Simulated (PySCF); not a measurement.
Isomers of C5H4O2, mass 96.021 u with the commonest isotopes. Theory: PySCF, PBE0-D3(BJ)/def2-SVP geometry optimisation, gas phase. One conformer each, none proved a minimum here; rigid rotors.

Task: Order these by rotational constant C, smallest first.
A. `[O:1]=[CH:2][c:3]1[cH:4][cH:5][o:6][cH:7]1` with O1–C2–C3–C4 180°
B. pyranone, `O=c1ccocc1`
C. `[O:1]=[CH:2][c:3]1[cH:4][cH:5][cH:6][o:7]1` with O1–C2–C3–C4 0°

Result: A (1606 MHz), C (1646 MHz), B (1862 MHz).

Task: Order these by dipole moment, largest first.
A. `[O:1]=[CH:2][c:3]1[cH:4][cH:5][o:6][cH:7]1` with O1–C2–C3–C4 180°
B. `O=C1C=COC=C1` (pyranone)
C. `[O:1]=[CH:2][c:3]1[cH:4][cH:5][cH:6][o:7]1` with O1–C2–C3–C4 0° (2-furaldehyde)

Result: B (3.80 D), C (3.44 D), A (2.98 D).

Task: Order these by radius of gyration √(Σ m r²/M), largest first.
A. `[O:1]=[CH:2][c:3]1[cH:4][cH:5][cH:6][o:7]1` with O1–C2–C3–C4 0° (2-furaldehyde)
B. pyranone (`c1c(=O)ccoc1`)
C. `[O:1]=[CH:2][c:3]1[cH:4][cH:5][o:6][cH:7]1` with O1–C2–C3–C4 180°

Result: C (1.810 Å), A (1.788 Å), B (1.681 Å).

```tsv
SMILES	point group	Ia (u·Å²)	Ib (u·Å²)	Ic (u·Å²)	κ	μa (D)	μb (D)	μc (D)
O=Cc1ccco1	Cs	61.32	245.74	307.06	-0.88	3.42	0.41	0.00
O=c1ccocc1	C2v	85.56	185.88	271.44	-0.58	3.80	0.00	0.01
O=Cc1ccoc1	Cs	61.51	253.13	314.63	-0.88	2.59	1.48	0.00
```

Cost: 3 timed runs behind this (PBE0-D3(BJ)/def2-SVP geometry optimisation; inputs of 11 atoms) took 16 to 39 s of wall time each, on one thread of Arm Neoverse V2 (where recorded). Some hosts were shared with other jobs, which can slow a run.
